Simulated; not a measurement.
Job for the program: R-r2SCAN/def2-TZVPPD on CH6Si (SMILES C[SiH3]) with ghost functions, monomers drawn apart or pushed together. Files ending in .json are basis or fitting sets from the Basis Set Exchange.

Input:
```yaml
crystal:
  periodic: [false, false, false]
  atoms:
    - {symbol: C, position_ang: [1.13902885, 1.21924541, 4.40711954]}
    - {symbol: Si, position_ang: [-0.37959383, 0.18617660, 4.77105887]}
    - {symbol: H, position_ang: [1.99762902, 0.86351868, 4.97958078]}
    - {symbol: H, position_ang: [0.96918003, 2.26552935, 4.66765434]}
    - {symbol: H, position_ang: [1.38598731, 1.16430271, 3.34599042]}
    - {symbol: H, position_ang: [-0.15118083, -1.23654339, 4.41444237]}
    - {symbol: H, position_ang: [-1.54748542, 0.66688031, 3.99103978]}
    - {symbol: H, position_ang: [-0.73385767, 0.24661001, 6.21054617]}
basis:
  gaussian:
    orbitals: def2-TZVPPD.json
    ghost_atoms:
      - {symbol: S, position_ang: [-0.00899415, -0.53450535, 0.30545501]}
      - {symbol: H, position_ang: [-0.02062415, -1.57213420, 1.15728415]}
      - {symbol: H, position_ang: [-1.14679066, -0.03469494, 0.81338900]}
hamiltonian:
  xc: {name: r2SCAN}
scf: {lower_state_search: off}
```

The head of its log:

```
WARN dft: RAYON_NUM_THREADS=1 ignored (pool sized by the plan → 1); use --threads N
Functional definition: r2SCAN
these checks for a lower state are left out or cut short: stability, starts, cluster_reference, orbital_swaps, neighbouring_geometries, increment
integrals: 0.21 GiB planned
1252 factors; their error is unknown
mean field: 1.38 GiB planned
mean field evaluation 1: about -9005.1591 eV, gradient 5.4e1 eV
mean field evaluation 2: about -8999.6609 eV, gradient 6.5e1 eV
```

Predict the final total energy.

-331.1735 hartree.
